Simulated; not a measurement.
Chalcopyrite ZnSnAs2, treated with r²SCAN+rVV10 (plane waves, PAW).

Run with plane-wave cutoff 560 eV, 8×8×8 k mesh, Fermi–Dirac smearing 0.01 eV, scalar-relativistic PAW data made under PBE.

The volume scan:

```tsv
V (Å³/atom)	E − E_lowest (meV/atom)
23.967	8.77
24.466	2.12
24.965	0.00
25.464	1.93
25.964	7.48
```

Question: Fit the third-order Birch–Murnaghan equation and give B0 and B′.

Answer: V0 = 24.968 Å³/atom, B0 = 64.9 GPa, B′ = 4.6 (fit to the energies at full precision).

Shape and atoms are relaxed at each volume.

Note: the bulk modulus comes from volumes at which shape and atoms were relaxed.

Spin–orbit coupling is not included.

The computed numbers hold no vibrational or temperature effects.
